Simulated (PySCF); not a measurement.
**Relatives of isobutylamine: proton affinities (298 K, kJ/mol) at the best site tried**

Computed at ωB97X-D3(BJ)/def2-TZVP // PBE0-D3(BJ)/def2-SVP with PySCF (density fitting, grid level 2). Enthalpies at 298.15 K use unscaled PBE0-D3(BJ)/def2-SVP harmonic frequencies.

Starting point: `CC(C)CN` (C4H11N), 934 (`CC(C)C[NH3+]`).

```csv
molecule,value,change,site or products
"2-methyl-1-propanol, CC(C)CO (C4H10O)",800,-134,CC(C)C[OH2+]
"ethyl isopropyl ether, CCOC(C)C (C5H12O)",850,-84,CC[OH+]C(C)C
"sec-butylamine, CC[C@@H](C)N (C4H11N)",940,6,CCC(C)[NH3+]
```

Gas phase, one low conformer a species, no spin-orbit coupling; the best conformer of a species may have been missed, which can turn small differences round.

Q: How does the value change on going from the starting point to isobutyl mercaptan, `CC(C)CS` (C4H10S)?

A: It falls by 119 to 815 (`CC(C)C[SH2+]`).

Cost: 5 timed runs behind this (inputs of 15 to 18 atoms) took 11 to 16 min of wall time each (median 14 min), on one thread of Arm Neoverse V1 or Intel Xeon 6975P-C. The hosts were shared with other jobs, which can slow a run.
